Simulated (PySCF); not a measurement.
Here is a computed GFN2-xTB geometry (Å):
```
atom  x, y, z in Å
C1    -1.2626   -0.0018   -0.1624
C2     0.1747    0.4307   -0.1659
F3     0.2957    1.7775    0.0059
C4     1.2624   -0.3855    0.4192
S5     1.3010   -0.2819   -1.3871
H6    -1.3287   -1.0688   -0.3534
H7    -1.7090    0.2244    0.8055
H8    -1.8118    0.5349   -0.9334
H9     1.0190   -1.3575    0.8263
H10    2.0681    0.1326    0.9226
```

Neutral, closed shell.

Question: Which heavy atoms are bonded, and with what formal order?

Answer: C1–C2 1.50 Å (single); C2–F3 1.36 Å (single); C2–C4 1.48 Å (single); C4–S5 1.81 Å (single); C2–S5 1.81 Å (single). Bonds to hydrogen (Å): C1–H6 1.09; C1–H7 1.09; C1–H8 1.09; C4–H9 1.08; C4–H10 1.08.

Question: Write the SMILES.

Answer: `C[C@@]1(F)CS1`, C3H5FS. Among its features: sulfide and C–F bond.

Question: What is the point group of this geometry?

Answer: C1 (no symmetry element, even within 0.4 Å).

Question: Which rings does it hold (smallest set)?

Answer: C2–C4–S5 (3 members).

Question: Describe the place of each heavy atom.

Answer: C1: methyl carbon; C2: sp3 C–F carbon; F3: alkyl fluorine; C4: sp3 carbon bound to sulfur; S5: sulfide sulfur.

Question: What is the arrangement about C4?

Answer: It has 4 neighbours (C2, S5, H9, H10) and has angles from 65.8° to 118.6°.

Question: What is the arrangement about C2?

Answer: It has 4 neighbours (C1, F3, C4, S5) and has angles from 65.9° to 122.9°.

Time and hardware: the TDDFT CAM-B3LYP/def2-SVPD run behind this (10 atoms in its input) needed 29 s on one thread of Arm Neoverse N1, with a peak memory of 0.63 GiB. The host was shared, so the time is rough.
